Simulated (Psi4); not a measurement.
# wB97M-V/def2-TZVPP run of CClO+ (SMILES [O+]#CCl)

Aim: the energy change on altering one bond length of CClO+ at wB97M-V/def2-TZVPP, from 2 runs. 

Program for the calculation: Psi4 1.11.

3 further runs of the same task are left out: 3 set aside as unsound or not needed.

## Step 1: The system as given

The species is CClO+ (3 atoms), meant as a singlet with charge +1. SMILES: `[O+]#CCl`. The shape is that of a GFN2-xTB optimisation.

Bond lengths: O1–C2 1.122 Å, C2–Cl3 1.528 Å. Angles: O1–C2–Cl3 179.7°.

## Step 2: The energy at wB97M-V/def2-TZVPP

cclo.json reads:

```json
{
 "schema_name": "qcschema_input",
 "schema_version": 1,
 "molecule": {
  "schema_name": "qcschema_molecule",
  "schema_version": 2,
  "symbols": ["O", "C", "Cl"],
  "geometry": [-1.28000599, 1.94246838, -0.48354312, -0.14089798, 0.20692501, -0.05398948, 1.42090397, -2.14939339, 0.5375326],
  "molecular_charge": 1,
  "molecular_multiplicity": 1,
  "fix_symmetry": "c1"
 },
 "driver": "energy",
 "model": {
  "method": "wb97m-v",
  "basis": "def2-TZVPP"
 },
 "keywords": {
  "reference": "rks",
  "puream": true,
  "e_convergence": 1e-09,
  "d_convergence": 1e-08,
  "scf_type": "pk",
  "dft_radial_points": 99,
  "dft_spherical_points": 590
 }
}
```

Run with:

```bash
$ psi4 --qcschema cclo.json -n 1 --memory 1600MB
```

stdout, shortened:

```text
[...]
  Running in c1 symmetry.
[...]
  Nuclear repulsion =   85.114987442556043
[...]
  Multiplicity = 1
[...]
  Nalpha       = 15
  Nbeta        = 15
[...]
    Number of basis functions: 104
[...]
   @RKS iter   1:  -573.06739384657965    2.84204e-01   4.94718e-03 DIIS/ADIIS
[...]
   @RKS iter  11:  -573.17545264716841   -1.70530e-12   1.95110e-09 DIIS
[...]
    Orbital Energies [Eh]
    ---------------------
    Doubly Occupied:
       1A   -102.264060     2A    -19.739337     3A    -10.841912
       4A    -10.034134     5A     -7.739696     6A     -7.730042
       7A     -7.730042     8A     -1.596883     9A     -1.394218
      10A     -1.006879    11A     -0.932569    12A     -0.910938
      13A     -0.910937    14A     -0.768827    15A     -0.768826
[...]
  @RKS Final Energy:  -573.17545264716841
   => Energetics <=
    Nuclear Repulsion Energy =             85.1149874425560427
    One-Electron Energy =                -947.9149286085100812
    Two-Electron Energy =                 321.3146526166916601
    DFT Exchange-Correlation Energy =     -31.8160627534136040
    Empirical Dispersion Energy =           0.0000000000000000
    VV10 Nonlocal Energy =                  0.1258986555075539
    Total Energy =                       -573.1754526471684130
[...]
 Multipole Moments:
 ------------------------------------------------------------------------------------
     Multipole            Electronic (a.u.)      Nuclear  (a.u.)        Total (a.u.)
 ------------------------------------------------------------------------------------
 L = 1.  Multiply by 2.5417464519 to convert [e a0] to [Debye]
 Dipole X            :          0.7526869           -0.5093075            0.2433794
 Dipole Y            :         -1.0845570            0.7311386           -0.3534184
 Dipole Z            :         -0.0000000           -0.0000000           -0.0000000
 Magnitude           :                                                    0.4291131
[...]
```

The result, in JSON:

```text
{
 "driver": "energy",
 "model": {
  "method": "wb97m-v",
  "basis": "def2-TZVPP"
 },
 "success": true,
 "return_result": -573.1754526471684,
 "properties": {
  "calcinfo_nbasis": 104,
  "calcinfo_nmo": 104,
  "calcinfo_nalpha": 15,
  "calcinfo_nbeta": 15,
  "calcinfo_natom": 3,
  "nuclear_repulsion_energy": 85.11498744255604,
  "return_energy": -573.1754526471684,
  "scf_one_electron_energy": -947.9149286085101,
  "scf_two_electron_energy": 321.31465261669166,
  "scf_vv10_energy": 0.12589865550755389,
  "scf_xc_energy": -31.816062753413604,
  "scf_dipole_moment": [0.24337937938292886, -0.353418386650902, -2.393406740789363e-12],
  "scf_total_energy": -573.1754526471684,
  "scf_iterations": 11
 }
}
```

Run time: 25 s. Hardware: 1 thread of AMD EPYC 9R45 (Zen 5), shared host; peak memory 0.81 GiB.

## Step 3: The distorted shape, same level

calc.in reads:

```
memory 1600 mb

molecule system {
  1 1
  O     -0.858198     1.303450    -0.324077
  C     -0.074560     0.109500    -0.028570
  Cl     0.751910    -1.137410     0.284450
  units angstrom
  symmetry c1
}

set puream true
set e_convergence 1e-09
set d_convergence 1e-08
set scf_type pk
set dft_radial_points 99
set dft_spherical_points 590

e, wfn = energy("wb97m-v/def2-TZVPP", return_wfn=True)
```

Run with:

```bash
$ psi4 calc.in calc.out -n 1
```

calc.out, shortened:

```text
[...]
  Running in c1 symmetry.
[...]
  Nuclear repulsion =   76.829488748321012
[...]
  Multiplicity = 1
[...]
  Nalpha       = 15
  Nbeta        = 15
[...]
    Number of basis functions: 104
[...]
   @RKS iter   1:  -572.81966996785377    3.10040e-02   6.33072e-03 DIIS/ADIIS
[...]
   @RKS iter  12:  -573.04016855413204   -1.60298e-11   4.55612e-09 DIIS
[...]
    Orbital Energies [Eh]
    ---------------------
    Doubly Occupied:
       1A   -102.297754     2A    -19.727167     3A    -10.889743
       4A    -10.066164     5A     -7.770650     6A     -7.762800
       7A     -7.762800     8A     -1.435217     9A     -1.390008
      10A     -1.035943    11A     -0.878853    12A     -0.859609
      13A     -0.859608    14A     -0.726992    15A     -0.726992
[...]
  @RKS Final Energy:  -573.04016855413204
   => Energetics <=
    Nuclear Repulsion Energy =             76.8294887483210118
    One-Electron Energy =                -931.5506549556681648
    Two-Electron Energy =                 313.1645509700001071
    DFT Exchange-Correlation Energy =     -31.6095715446764629
    Empirical Dispersion Energy =           0.0000000000000000
    VV10 Nonlocal Energy =                  0.1260182278913246
    Total Energy =                       -573.0401685541320376
[...]
 Multipole Moments:
 ------------------------------------------------------------------------------------
     Multipole            Electronic (a.u.)      Nuclear  (a.u.)        Total (a.u.)
 ------------------------------------------------------------------------------------
 L = 1.  Multiply by 2.5417464519 to convert [e a0] to [Debye]
 Dipole X            :          1.1251792           -0.5545069            0.5706723
 Dipole Y            :         -1.6200200            0.7965102           -0.8235099
 Dipole Z            :          0.0000000           -0.0000000            0.0000000
 Magnitude           :                                                    1.0019159
[...]
```

Wall time 30 s (1 thread of AMD EPYC 9R45 (Zen 5), shared host); peak memory 0.8 GiB.

## Step 4: Results

At wB97M-V/def2-TZVPP:

| quantity | value |
| --- | --- |
| first shape: total energy | -573.17545 Eh |
| first shape: HOMO energy | -20.92 eV |
| first shape: LUMO energy | -6.50 eV |
| first shape: HOMO–LUMO gap | 14.42 eV |
| distorted shape: total energy | -573.04017 Eh |
| distorted shape: HOMO energy | -19.78 eV |
| distorted shape: LUMO energy | -8.55 eV |
| distorted shape: HOMO–LUMO gap | 11.23 eV |
| energy change with the O1–C2 bond stretched from 1.122 to 1.458 Å | 3.681 eV |

With the O1–C2 bond stretched from 1.122 to 1.458 Å the energy rises by 3.68 eV (355 kJ/mol). The first shape isn't relaxed at this level, so the change isn't measured from a minimum.
